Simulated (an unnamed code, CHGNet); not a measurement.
# Ladder of methods for the cohesive energy of wurtzite BeO

Reference value: 6.19 ± 0.03 eV/atom (worked out here from tabulated enthalpies at 298 K, copied from a table, unchecked, brought to a static lattice with a Debye model, atoms in their spin–orbit ground levels; inputs from the CRC Handbook).

```
level (code)           value (eV/atom)  cell (Å³/atom)  error (eV/atom)
---------------------  ---------------  --------------  ---------------
CHGNet-r²SCAN                     5.80            6.89            -0.39
LDA (unnamed code)                      7.11            6.65            +0.92
PBE (unnamed code)                      6.16            7.01            -0.03
rVV10 (unnamed code)                    6.29            7.05            +0.10
r²SCAN (unnamed code)                   6.30            6.85            +0.11
r²SCANh (unnamed code)                  6.24            6.80            +0.05
Hartree–Fock (unnamed code)             4.72            6.78            -1.47
```

Leaving aside CHGNet-r²SCAN (doubt noted below): Once the reference is moved by up to 0.20 eV/atom (a margin picked here for doubts on the reference and the settings) and values within 0.03 eV/atom count as equal, the nearest can be PBE (-0.03 eV/atom), r²SCANh (+0.05 eV/atom), rVV10 (+0.10 eV/atom) or r²SCAN (+0.11 eV/atom). Farthest off among them: Hartree–Fock (-1.47 eV/atom). Within 0.5 eV/atom: PBE, rVV10, r²SCAN, r²SCANh.

Free atoms are spin-polarised, in the lowest state found; at levels without +SOC their spin–orbit coupling is left out.  CHGNet-r²SCAN: free atoms can lie outside what these potentials were trained on. Each level is taken at its own relaxed cell. Cutoffs and k meshes differ between the levels. The unnamed code's density-functional and Hartree–Fock values are scalar-relativistic unless marked +SOC, with PAW data made under PBE.

Machine-learned potentials (CHGNet-r²SCAN) are trained on DFT data: a solid inside that data is no test of them.

Differences are worked out from the printed values.

The unnamed code is a program for electronic structure.
